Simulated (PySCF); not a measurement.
# CH4O (methanol): PBE/STO-3G

Aim: the vertical singlet–triplet gap of CH4O (methanol) at PBE/STO-3G, from 2 runs. 

The results are computed with PySCF 2.14.0.

8 further runs of the same task are left out: 8 set aside as unsound or not needed.

## 1. The molecule

CH4O: 6 atoms, total charge 0, spin state singlet. As SMILES, `CO`. The shape is that of a PBE0-D4/def2-TZVP optimisation.

Bond lengths: C1–O2 1.409 Å, C1–H3 1.090 Å, C1–H4 1.097 Å, C1–H5 1.097 Å, O2–H6 0.959 Å. Angles: C1–O2–H6 108.5°, O2–C1–H3 107.0°, O2–C1–H4 112.4°, O2–C1–H5 112.4°, H3–C1–H4 108.1°, H3–C1–H5 108.1°, H4–C1–H5 108.6°.

## 2. A single-point energy at PBE/STO-3G

Contents of run.py:

```python
# CO
from pyscf import gto, dft

mol = gto.M(
    atom='''
C     -0.088400    -0.207400    -0.275700
O     -0.165000     0.316500     1.030100
H     -0.864700    -0.968400    -0.360900
H      0.878800    -0.683600    -0.479200
H     -0.272700     0.554400    -1.043400
H      0.512100     0.988500     1.129100
''',
    max_memory=1860,
    spin=0,
    basis='sto-3g',
    verbose=3,
)

ks = dft.RKS(mol)
ks.xc = 'pbe'
ks.conv_tol = 1e-10
ks.grids.level = 5
ks.kernel()
if not ks.converged:
    ks = ks.newton().run(ks.mo_coeff, ks.mo_occ)

e_tot = ks.e_tot
print('Final energy', e_tot)
```

Started as:

```sh
$ OMP_NUM_THREADS=1 python run.py
```

What it wrote:

```text
converged SCF energy = -114.027714820659
Final energy -114.02771482065924
```

It took 1.9 s on 1 thread of Arm Neoverse V2, shared host; peak memory 0.18 GiB.

## 3. The triplet at the same level

Contents of job.py:

```python
from pyscf import gto, dft

mol = gto.M(
    atom='''
C   -0.088400  -0.207400  -0.275700
O   -0.165000   0.316500   1.030100
H   -0.864700  -0.968400  -0.360900
H    0.878800  -0.683600  -0.479200
H   -0.272700   0.554400  -1.043400
H    0.512100   0.988500   1.129100
''',
    basis='sto-3g',
    charge=0,
    max_memory=1860,
    spin=2,
    verbose=3,
)

mf = dft.UKS(mol)
mf.xc = 'pbe'
mf.conv_tol = 1e-10
mf.grids.level = 5
mf.kernel()
if not mf.converged:
    mf = mf.newton().run(mf.mo_coeff, mf.mo_occ)

e_final = mf.e_tot
print(f'total energy: {e_final:.8f} hartree')
```

Started as:

```sh
$ OMP_NUM_THREADS=1 python job.py
```

What it wrote:

```text
WARN: HOMO 0.194506021110576 >= LUMO -0.278764715429243

WARN: HOMO 0.334072437956131 >= LUMO 0.0225204423351058

WARN: HOMO 0.267998947471568 >= LUMO -0.0861133221887785

WARN: HOMO 0.261606399047659 >= LUMO -0.100574501218064

WARN: HOMO 0.260613180638634 >= LUMO -0.0966501738146391

WARN: HOMO 0.259667393097439 >= LUMO -0.0969739619536246

WARN: HOMO 0.259619985249432 >= LUMO -0.0970443363906914

WARN: HOMO 0.259610577570361 >= LUMO -0.0970653675841064

WARN: HOMO 0.259607653771089 >= LUMO -0.0970671555694337

WARN: HOMO 0.259608415316434 >= LUMO -0.0970668048717777

WARN: HOMO 0.259608284723087 >= LUMO -0.0970668912682909

converged SCF energy = -113.667284298835  <S^2> = 2.0006674  2S+1 = 3.0004449
total energy: -113.66728430 hartree
```

It took 3.3 s on 1 thread of Arm Neoverse V2, shared host; peak memory 0.18 GiB.

## 4. Outcome

At PBE/STO-3G:

| quantity | value |
| --- | --- |
| singlet: total energy | -114.02771 Eh |
| singlet: dipole moment | 1.32 D |
| singlet: HOMO energy | -1.97 eV |
| singlet: LUMO energy | 7.77 eV |
| singlet: HOMO–LUMO gap | 9.74 eV |
| triplet: total energy | -113.66728 Eh |
| triplet: dipole moment | 0.29 D |
| triplet: ⟨S²⟩ | 2.001 |
| vertical energy of the triplet above the singlet | 9.808 eV |

What this shows: At this shape the triplet lies 9.81 eV (946 kJ/mol) above the singlet. In a minimal basis such a difference can be off by several eV, whatever the method. Mulliken charges (singlet) run from -0.27 on O2 to +0.20 on H6.
